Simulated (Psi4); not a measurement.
# PHF2 (difluorophosphine): SCAN/6-311+G(d,p) (sweep point 7)

Aim: the vertical ionisation energy of PHF2 (difluorophosphine) at SCAN/6-311+G** (sweep point 7), from 2 runs. The job is set up through a Python script.

Program for the calculation: Psi4 1.11.

### Step 1. The system as given

PHF2: 4 atoms, total charge 0, spin state singlet. SMILES: `FPF`. Geometry: relaxed at GFN2-xTB.

Bond lengths: F1–P2 1.617 Å, P2–F3 1.617 Å, P2–H4 1.418 Å. Angles: F1–P2–F3 94.7°, F1–P2–H4 92.6°, F3–P2–H4 92.6°.

### Step 2. The energy at SCAN/6-311+G(d,p) (sweep point 7)

job.py reads:

```python
import psi4

psi4.set_memory('1600 MB')
psi4.set_num_threads(1)
psi4.core.set_output_file('run.log', False)

molecule = psi4.geometry("""
0 1
F      2.26899416     1.14116781    -0.46118766
P     -0.03930630    -0.81828921    -0.86927402
F     -2.22451000     1.25757494    -0.36970602
H     -0.00517785    -1.58045355     1.70016770
units bohr
symmetry c1
""")

psi4.set_options({
    'puream': True,
    'scf_type': 'pk',
    'dft_radial_points': 99,
    'dft_spherical_points': 590,
})

e_tot, wfn = psi4.energy("scan/6-311+G**", return_wfn=True)
print(f'scan/6-311+G** energy: {e_tot:.10f} Eh')
```

The run is started by

```
$ python job.py
```

run.log:

```text
[...]
  Running in c1 symmetry.
[...]
  Nuclear repulsion =  116.320293543093484
[...]
  Multiplicity = 1
[...]
  Nalpha       = 17
  Nbeta        = 17
[...]
    Number of basis functions: 80
[...]
   @RKS iter   1:  -541.62443271444045   -2.11584e-01   7.29710e-03 DIIS/ADIIS
[...]
   @RKS iter   8:  -541.71059176829999   -5.01154e-08   7.22837e-07 DIIS
[...]
    Orbital Energies [Eh]
    ---------------------
    Doubly Occupied:
       1A    -76.894182     2A    -24.507718     3A    -24.507692
       4A     -6.581352     5A     -4.731040     6A     -4.727195
       7A     -4.718640     8A     -1.206111     9A     -1.172792
      10A     -0.632841    11A     -0.495472    12A     -0.485248
      13A     -0.453379    14A     -0.405869    15A     -0.392695
      16A     -0.388839    17A     -0.274830
[...]
  @RKS Final Energy:  -541.71059176829999
   => Energetics <=
    Nuclear Repulsion Energy =            116.3202935430934843
    One-Electron Energy =                -982.4544594004038345
    Two-Electron Energy =                 369.0017357775132041
    DFT Exchange-Correlation Energy =     -44.5781616885028242
    Empirical Dispersion Energy =           0.0000000000000000
    VV10 Nonlocal Energy =                  0.0000000000000000
    Total Energy =                       -541.7105917682999916
[...]
 Multipole Moments:
 ------------------------------------------------------------------------------------
     Multipole            Electronic (a.u.)      Nuclear  (a.u.)        Total (a.u.)
 ------------------------------------------------------------------------------------
 L = 1.  Multiply by 2.5417464519 to convert [e a0] to [Debye]
 Dipole X            :         -0.0077914           -0.0109748           -0.0187662
 Dipole Y            :          0.5452820           -1.3196850           -0.7744030
 Dipole Z            :         -1.0294808            1.1019271            0.0724463
 Magnitude           :                                                    0.7780107
[...]
```

On the terminal:

```text
scan/6-311+G** energy: -541.7105917683 Eh
```

Wall time 11 s (1 thread of Intel Xeon Platinum 8488C (Sapphire Rapids), shared host); peak memory 0.81 GiB.

### Step 3. The doublet cation, same level

run.py reads:

```python
import psi4

psi4.set_memory(1600000000)
psi4.set_num_threads(1)
psi4.core.set_output_file('f2hp.out', False)

geom = psi4.geometry("""
1 2
F      2.26899416     1.14116781    -0.46118766
P     -0.03930630    -0.81828921    -0.86927402
F     -2.22451000     1.25757494    -0.36970602
H     -0.00517785    -1.58045355     1.70016770
units bohr
symmetry c1
""")

options = {'basis': '6-311+G**', 'reference': 'uks', 'puream': True, 'scf_type': 'pk', 'dft_radial_points': 99, 'dft_spherical_points': 590, 'maxiter': 150}
psi4.set_options(options)

e_tot = psi4.energy("scan")
print(f'scan energy: {e_tot:.10f} Eh')
for k, v in sorted(psi4.core.scalar_variables().items()):
    print(f'{k:45s} {v:18.10f}')
```

The run is started by

```
$ python run.py
```

f2hp.out:

```text
[...]
  Running in c1 symmetry.
[...]
  Nuclear repulsion =  116.320293543093484
[...]
  Multiplicity = 2
[...]
  Nalpha       = 17
  Nbeta        = 16
[...]
    Number of basis functions: 80
[...]
   @UKS iter   1:  -541.21435991519252    1.98489e-01   6.61180e-03 ADIIS/DIIS
[...]
   @UKS iter  10:  -541.30051057395849   -6.64954e-09   2.96063e-07 DIIS
[...]
   @S^2 Observed:                7.561994894E-01
[...]
    Orbital Energies [Eh]
    ---------------------
    Alpha Occupied:
       1A    -77.255696     2A    -24.811542     3A    -24.811526
       4A     -6.936412     5A     -5.084822     6A     -5.083249
       7A     -5.079776     8A     -1.500680     9A     -1.466097
      10A     -0.945571    11A     -0.787871    12A     -0.784119
      13A     -0.751675    14A     -0.697337    15A     -0.687282
      16A     -0.670587    17A     -0.615769
    Alpha Virtual:
      18A     -0.370474    19A     -0.349208    20A     -0.205262
      21A     -0.117450    22A     -0.090502    23A     -0.083720
      24A     -0.077657    25A      0.005616    26A      0.020292
[...]
  @UKS Final Energy:  -541.30051057395849
   => Energetics <=
    Nuclear Repulsion Energy =            116.3202935430934843
    One-Electron Energy =                -971.8707772897448649
    Two-Electron Energy =                 358.4487629622288978
    DFT Exchange-Correlation Energy =     -44.1987897895359652
    Empirical Dispersion Energy =           0.0000000000000000
    VV10 Nonlocal Energy =                  0.0000000000000000
    Total Energy =                       -541.3005105739584906
[...]
 Multipole Moments:
 ------------------------------------------------------------------------------------
     Multipole            Electronic (a.u.)      Nuclear  (a.u.)        Total (a.u.)
 ------------------------------------------------------------------------------------
 L = 1.  Multiply by 2.5417464519 to convert [e a0] to [Debye]
 Dipole X            :         -0.0322361           -0.0109748           -0.0432109
 Dipole Y            :         -0.3420398           -1.3196850           -1.6617247
 Dipole Z            :         -1.1155905            1.1019271           -0.0136634
 Magnitude           :                                                    1.6623426
[...]
```

The script printed:

```text
scan energy: -541.3005105740 Eh
CURRENT ENERGY                                   -541.3005105740
CURRENT REFERENCE ENERGY                         -541.3005105740
DD SOLVATION ENERGY                                 0.0000000000
DFT FUNCTIONAL TOTAL ENERGY                      -541.3005105740
DFT TOTAL ENERGY                                 -541.3005105740
DFT VV10 ENERGY                                     0.0000000000
DFT XC ENERGY                                     -44.1987897895
GRID ELECTRONS ALPHA                               16.9999996368
GRID ELECTRONS BETA                                15.9999996722
GRID ELECTRONS TOTAL                               32.9999993089
NUCLEAR REPULSION ENERGY                          116.3202935431
ONE-ELECTRON ENERGY                              -971.8707772897
PCM POLARIZATION ENERGY                             0.0000000000
PE ENERGY                                           0.0000000000
SCF ITERATION ENERGY                             -541.3005105740
SCF ITERATIONS                                     10.0000000000
SCF TOTAL ENERGY                                 -541.3005105740
TWO-ELECTRON ENERGY                               358.4487629622
XC GRID RADIAL POINTS                              99.0000000000
XC GRID SPHERICAL POINTS                          590.0000000000
XC GRID TOTAL POINTS                           228092.0000000000
```

Run time: 17 s. Hardware: 1 thread of Intel Xeon Platinum 8488C (Sapphire Rapids), shared host; peak memory 0.81 GiB.

### Step 4. Summary of results

Level: SCAN/6-311+G** (sweep point 7).

| quantity | value |
| --- | --- |
| singlet PHF2: total energy | -541.71059 Eh |
| singlet PHF2: dipole moment | 1.98 D |
| singlet PHF2: HOMO energy | -7.48 eV |
| singlet PHF2: LUMO energy | -1.92 eV |
| singlet PHF2: HOMO–LUMO gap | 5.56 eV |
| doublet cation: total energy | -541.30051 Eh |
| doublet cation: HOMO energy (highest over α and β) | -16.76 eV |
| doublet cation: LUMO energy (lowest over α and β) | -14.69 eV |
| doublet cation: ⟨S²⟩ | 0.756 |
| vertical ionisation energy (to the doublet cation) | 11.159 eV |

**Reading.** Removing an electron at fixed nuclei costs 11.16 eV (257 kcal/mol). −ε(HOMO) before ionisation, 7.48 eV, is 3.68 eV below this ionisation energy.
